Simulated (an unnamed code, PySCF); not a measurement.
Molecule: C₂H₇BN (charge 0, doublet). It need not be the lowest isomer of its formula. SMILES: CC[B]N
Coordinates optimised at B3LYP-D3(BJ)/def2-TZVP (unnamed code):
```xyz
11

C     -1.8041     0.4242    -0.3330
C     -0.5876    -0.5019    -0.1871
B      0.6229     0.1088     0.5915
N      1.9616     0.0279     0.2637
H     -1.5472     1.3295    -0.8868
H     -2.6200    -0.0694    -0.8649
H     -2.1759     0.7352     0.6445
H     -0.2605    -0.8434    -1.1815
H     -0.8928    -1.4082     0.3507
H      2.6974     0.4272     0.8222
H      2.3037    -0.4437    -0.5668
```
Charge 0, spin multiplicity 2.


Quantity: enthalpy of formation at 298 K (from the atomisation energy, B3LYP-D3(BJ)/def2-TZVP harmonic zero-point and thermal terms from PySCF, and the atoms' enthalpies of formation in the G2/97 table, which holds older values for B and Si; no spin-orbit terms, and no core term in the frozen-core levels), in kcal/mol. Correlated levels leave the core frozen unless marked. Open shells are spin-unrestricted. Spin-orbit coupling is left out. Non-relativistic. The coupled-cluster limit lacks core correlation, which all-electron functionals hold. CBS marks a two-point X^-3 extrapolation of the correlation energy; Hartree-Fock from the larger set.

```tsv
level	program	enthalpy of formation at 298 K (kcal/mol)
PBE-D3(BJ)/def2-TZVPD	unnamed code + dftd3	-7.4
revPBE-D3(BJ)/def2-TZVPD	unnamed code + dftd3	17.9
B3LYP/def2-TZVPD	unnamed code	16.6
PBE0-D3(BJ)/def2-TZVP	unnamed code + dftd3	7.4
```

Question: Predict the CCSD(T)/CBS(cc-pVTZ,cc-pVQZ) result (unnamed code).

Answer: 19.9 kcal/mol, so PBE0-D3(BJ)/def2-TZVP differs from it by -12.5 kcal/mol.
